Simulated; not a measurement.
The input, for the program:

```yaml
crystal:
  periodic: [false, false, false]
  atoms:
    - {symbol: Al, position_ang: [0.000000, 0.000000, 1.610389]}
    - {symbol: C, position_ang: [0.000000, 0.000000, -4.121071]}
    - {symbol: H, position_ang: [0.000000, 2.643687, 2.999271]}
    - {symbol: H, position_ang: [0.000000, -2.643687, 2.999271]}
basis:
  gaussian: {orbitals: 6-31G}
magnetization: {spin_polarized: false, initial_magnetization: 3}
hamiltonian: {xc: hf}
output: {forces: true, orbitals: {seedname: orbitals}}
```

```sh
$ dft run in.yaml --threads 1 --pin off --events-out ev --progress --plain --max-ram 2393MiB
```

**Question.** One thing in this input was set wrong on purpose, beside settings that are merely unusual. What is the gravest fault, and what does the program do?

**Answer.** Coordinates in the wrong unit (values in bohr typed as Å, so distances are 1.89 times too long). How the run ends: converged.
```
329 factors; integrals over basis functions are off by at most 2.7e-4 eV
mean field evaluation 1: about -7631.0590 eV, gradient 9.2e0 eV
mean field evaluation 2: about -7631.0627 eV, gradient 9.2e0 eV
mean field evaluation 4: about -7632.0938 eV, gradient 1.3e0 eV
mean field evaluation 8: about -7632.1438 eV, gradient 1.6e-1 eV
mean field evaluation 16: about -7632.1444 eV, gradient 1.4e-3 eV
mean field evaluation 32: about -7633.1044 eV, gradient 3.9e-4 eV
mean field evaluation 64: about -7632.2473 eV, gradient 8.4e0 eV
mean field evaluation 96: about -7633.0976 eV, gradient 1.7e-2 eV
mean field evaluation 128: about -7633.0905 eV, gradient 9.1e-2 eV
mean field evaluation 160: about -7632.8310 eV, gradient 3.3e0 eV
mean field evaluation 192: about -7633.1025 eV, gradient 1.4e-6 eV
mean field evaluation 224: about -7631.2745 eV, gradient 9.2e-1 eV
mean field evaluation 256: about -7632.1444 eV, gradient 1.1e-4 eV
mean field -7633.10444435 eV, -280.5114144259 hartree, gradient 4.9e-10 eV, S^2 3.750000; 7 other end points of the search recorded, 0 dependent functions left out
the calculation of the forces begins
reference -7633.10444435 eV, -280.5114144259 hartree; 12, 9 occupied and 14, 17 virtual orbitals, 329 factors
WARN: the results are in doubt because the forces break the atoms' symmetry
Total energy: -7633.10444435 eV, -280.5114144259 hartree
Atom 0 at     0.000000     0.000000     1.610389 Å, force     0.000000     1.847531     0.828057 eV/Å
Atom 1 at     0.000000     0.000000    -4.121071 Å, force    -0.000000     0.000994     0.007414 eV/Å
Atom 2 at     0.000000     2.643687     2.999271 Å, force    -0.000000    -1.748956    -0.904381 eV/Å
Atom 3 at     0.000000    -2.643687     2.999271 Å, force     0.000000    -0.099568     0.068910 eV/Å
Dipole moment:    -0.000000    -0.963951    -0.486559 e Å
In doubt: the forces break the atoms' symmetry
```

The run behind this (4 atoms in its input) took 0.81 s of wall time on one thread of Arm Neoverse N1. The host was shared with other jobs. The program was a development build.
